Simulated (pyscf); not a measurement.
# Routes from Al–Cl [singlet] + NH₃

Candidate steps break at most two bonds and form at most two. Each was searched with GFN2-xTB (tblite) first. Single points on ωB97X-D3(BJ)/def2-SVP structures (PySCF, gas phase). Energies: ωB97M-D3(BJ)/def2-TZVP, kJ/mol, from the separated reactants, singlet surface; ΔG‡ with ideal gas, 1 atm, RRHO with modes under 100 cm⁻¹ raised to 100, one conformer, R ln 2 for chiral ones without a mode under 150 cm⁻¹.

| products | type | ΔE‡ | ΔE | ΔG‡ 298 K | ΔG‡ 900 K | ν‡ (cm⁻¹) |
|---|---|---|---|---|---|---|
| H₂N–AlH–Cl | insertion | 149.5 | -143.0 | 172.9 | 245.4 | 1497i |
| HN=Al–Cl + H₂ | concerted two-bond exchange | 335.0 | +185.5 | 344.2 | 412.0 | 1269i |

Row 1: On the reactant side the descent ends in an adduct with a Al–N contact, 57.6 kJ/mol under the separated species and 202.1 kJ/mol under the saddle at ωB97X-D3(BJ)/def2-TZVP. Row 2: On the reactant side the descent ends in an adduct with a Al–N contact, 58.6 kJ/mol under the separated species and 396.0 kJ/mol under the saddle at ωB97X-D3(BJ)/def2-TZVP. 

Candidates for which no direct saddle was found, with how the search ended (this doesn't prove that none exists):
- H₂N–Al + HCl: saddle search did not converge

Plain bond fissions and candidates not yet searched are not listed, and one of them may be faster. Each barrier is that of the saddle found; lower ones may exist. One closed-shell reference is unstable to symmetry breaking; treat the single-reference values with care.
